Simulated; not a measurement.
**H₃O+ (SMILES [OH3+]): energies and forces away from the minimum**

An exercise on one series of results from a longer session: the logs are not shown, and one member is left open.

Method: single points with forces in def2-TZVPP; program: unnamed code, Gaussian basis.

Levels: PBE-D4, r2SCAN-D4, PBE0-D4, wB97M-V, Hartree-Fock, MP2, CCSD, CCSD(T). Each coordinate is moved by a Gaussian draw of the width named (0.7 of it for atoms other than hydrogen): 0.02, 0.04, 0.02, 0.09 Å.

Cores are frozen in the correlated methods.

6 further runs of the same task are left out: 6 set aside as unsound or not needed.

**Where the work starts**

SMILES `[OH3+]`, 4 atoms, charge 1, spin multiplicity 1.

Atoms are counted from 1 here; the program's logs count them from 0.

Bond lengths: O1–H2 0.983 Å, O1–H3 0.983 Å, O1–H4 0.984 Å. Angles: H2–O1–H3 112.0°, H2–O1–H4 112.0°, H3–O1–H4 112.0°.

As a file:

```xyz
4
charge 1, multiplicity 1
O     0.1961   -0.0610   -0.0569
H     0.2142    0.9194    0.0165
H    -0.4134   -0.3666   -0.7657
H     0.0031   -0.4918    0.8061
```

Set-up of the first run:

Input file relax/in.yaml:

```yaml
crystal:
  periodic: [false, false, false]
  atoms:
    - {symbol: O, position_ang: [0.196050, -0.061020, -0.056900]}
    - {symbol: H, position_ang: [0.214230, 0.919440, 0.016470]}
    - {symbol: H, position_ang: [-0.413410, -0.366620, -0.765680]}
    - {symbol: H, position_ang: [0.003130, -0.491800, 0.806120]}
basis:
  gaussian: {orbitals: def2-TZVP}
total_charge: 1
hamiltonian: {xc: pbe0, dispersion: d4}
relax: {f_tol: 0.005, max_steps: 200}
```

No record of the launch command was kept for these runs.

Among the steps run: Relaxation at PBE0-D4; The minimum at every level; Structure 1, width 0.02 Å; Structure 2, width 0.04 Å; Structure 3, width 0.02 Å; Structure 4, width 0.09 Å.

One table of the session follows, with a row left open; its other results are not shown here.

```
   method  RMS force component (eV/Å)  angle to CCSD(T) forces (°)
   PBE-D4                       3.021                          5.1
r2SCAN-D4                       2.998                          0.7
  PBE0-D4                       3.030                          1.0
  wB97M-V                           ?                            ?
  CCSD(T)                       3.021                    reference
```

Estimate the missing values for wB97M-V.

**Answer.** RMS force component (eV/Å): 3.010; angle to CCSD(T) forces (°): 1.0. In the column «RMS force component (eV/Å)» it lies between r2SCAN-D4 (2.998) and PBE-D4 (3.021).

Time and hardware: 57 timed runs behind this (inputs of 4 atoms) needed 0.15 to 1.3 s of wall time each (median 0.4 s), on 2 threads (processor not recorded). Among them: PBE-D4/def2-TZVPP (11 runs), 0.15 to 0.25 s each; PBE0-D4/def2-TZVPP (11 runs), 0.2 to 0.25 s each; r2SCAN-D4/def2-TZVPP (11 runs), 0.35 to 0.45 s each; PBE0-D4/def2-TZVP relaxation, 0.55 s; wB97M-V/def2-TZVPP (11 runs), 0.4 to 0.6 s each; CCSD(T)/def2-TZVPP (11 runs), 0.4 to 1.3 s each. This isn't a like-for-like benchmark. The program was a development build.
